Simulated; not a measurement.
We consider wurtzite ZnSe (metastable phase), described by r²SCAN (PAW).

Settings: plane-wave cutoff 560 eV, 12×12×6 k mesh (along the axes of the cell as run), Fermi–Dirac smearing 0.01 eV, scalar-relativistic PAW data made under PBE.

The cell is scaled about its equilibrium volume:

Shape and atoms are relaxed at each volume.

```json
[
 {"V (Å³/atom)": "21.846", "P (GPa)": "2.90", "direct gap at Γ (eV)": "2.096", "c (Å)": "6.489", "a (Å)": "3.943"},
 {"V (Å³/atom)": "22.301", "P (GPa)": "1.37", "direct gap at Γ (eV)": "2.006", "c (Å)": "6.530", "a (Å)": "3.972"},
 {"V (Å³/atom)": "22.756", "P (GPa)": "0.00", "direct gap at Γ (eV)": "1.919", "c (Å)": "6.571", "a (Å)": "3.999"},
 {"V (Å³/atom)": "23.211", "P (GPa)": "-1.23", "direct gap at Γ (eV)": "1.833", "c (Å)": "6.612", "a (Å)": "4.027"},
 {"V (Å³/atom)": "23.667", "P (GPa)": "-2.34", "direct gap at Γ (eV)": "1.751", "c (Å)": "6.653", "a (Å)": "4.054"}
]
```

A straight line through the gaps at Γ against ln V gives a volume deformation potential dE_g(Γ)/d ln V of -4.3 eV: the gap at Γ widens under compression.

Spin–orbit coupling is not included.
